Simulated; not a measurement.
## Calibrating PBE-D4/def2-TZVPP on N-containing molecules

The atomisation enthalpy at 298 K in kJ/mol of 7 N-containing molecules: x at PBE-D4/def2-TZVPP, y from tabulated heats of molecules and atoms (CRC Handbook of Chemistry and Physics). Shapes, held fixed at every level: PBE0-D4/def2-TZVP. Flexible molecules stand in one conformer, not always the lowest. Computed values hold a harmonic thermal term (PBE0-D4/def2-TZVP) and the atoms' spin-orbit lowering. Programs: an electronic-structure code.

| molecule | x (kJ/mol) | y (kJ/mol) |
| --- | --- | --- |
| CH6N2 (methylhydrazine) | 2957 | 2875 |
| C2H8N2 (1,2-dimethylhydrazine) | 4132 | 4030 |
| C4H5N (cyclopropanecarbonitrile) | 4400 | 4247 |
| C3H9N (isopropylamine) | 4751 | 4669 |
| C3H7NO (propionamide) | 4799 | ? |
| C5H7N (3-methylpyrrole) | 5707 | 5513 |
| C4H9NO (dimethylacetamide) | 5952 | 5779 |

Question: Fit y = c + s·x to the known rows and predict y for C3H7NO.

Answer: 
1. Means of the 6 rows: x = 4649.83, y = 4518.8.
2. Σ(Δx)² = 6019727, Σ(Δx·Δy) = 5810922, so the slope is 5810922/6019727 = 0.96531.
3. Intercept: 4518.8 − (0.96531) × 4649.83 = 30.3. The largest residual of the fit is 53.
4. C3H7NO: 30.3 + 0.96531 × 4799 = 4663 kJ/mol.

The tabulated heats give 4657 kJ/mol, so the prediction is off by +6 kJ/mol, within the largest residual. Uncorrected, PBE-D4/def2-TZVPP misses it by +142 kJ/mol, and the other rows by 131 on average. The line removes about 100 % of this miss. Left out in turn, the other rows are missed by 31 kJ/mol on average, so much of the error is systematic among these molecules.

Cost: 14 timed runs behind this (inputs of 9 to 15 atoms) took 1.1 s to 5.4 min of wall time each (median 30 s), on 2 to 4 threads of various AMD EPYC, Arm Neoverse and Intel Xeon processors (where recorded), plus one NVIDIA H100 GPU for 2 of the runs. Some hosts and some GPUs were shared, so the times are rough. The program was a development build.
